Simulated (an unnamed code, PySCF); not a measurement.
Gas-phase reaction (SMILES): CCCl → [CH2]C + Cl atom; the C-Cl bond at the site shown breaks (other sites are not compared here).

Structures are relaxed separately at B3LYP-D3(BJ)/def2-TZVP in the unnamed code. Valence correlation only, unless marked. UHF or UKS for open shells. No spin-orbit coupling. Non-relativistic. Basis-set limits of correlation are two-point, X^-3; Hartree-Fock from the larger set. The bracket is a focal-point correction in the basis named. Thermal terms are rigid-rotor harmonic-oscillator values from B3LYP-D3(BJ) frequencies (PySCF) at 298.15 K and 1 atm. 1 Eh = 627.5095 kcal/mol. Atoms have translation alone.

```csv
species,"E, RI-MP2/CBS(aug-cc-pV(T+d)Z,aug-cc-pV(Q+d)Z)+[CCSD(T)-MP2]/aug-cc-pV(T+d)Z (unnamed code) (Eh)","E, wB97X-V/def2-TZVPD (unnamed code) (Eh)",H - E (Eh)
CCCl,-538.89318,-539.37800,0.07139
[CH2]C,-79.04414,-79.15680,0.06403
Cl atom,-459.70710,-460.08005,0.00236
```

Q: Work out ΔE and ΔH at 298.15 K at the first level, then ΔH at the second.

A: 
1. ΔE = [(-79.04414) + (-459.70710)] - [(-538.89318)] = 0.14194 Eh = 89.1 kcal/mol at RI-MP2/CBS(aug-cc-pV(T+d)Z,aug-cc-pV(Q+d)Z)+[CCSD(T)-MP2]/aug-cc-pV(T+d)Z.
2. The terms H - E add up to -0.00500 Eh, so ΔH = (0.14194 + (-0.00500))×627.5095 = 85.9 kcal/mol.
3. At wB97X-V/def2-TZVPD the same steps give ΔE = 88.6 and ΔH = 85.4 kcal/mol, a shift of -0.5 from the first level.
4. Tabulated enthalpies of formation (CCCl -26.6 kcal/mol, ATcT 1.112; [CH2]C 28.9 kcal/mol, G2/97 table; Cl atom 29.0 kcal/mol, ATcT 1.112) give ΔH = 84.5, so the errors are +1.4 and +0.9 kcal/mol; the tables hold anharmonic motion, scalar relativity, spin-orbit effects, which both levels lack, and core correlation, which the frozen-core level lacks. G2/97 and CRC values are older and not checked against later work.
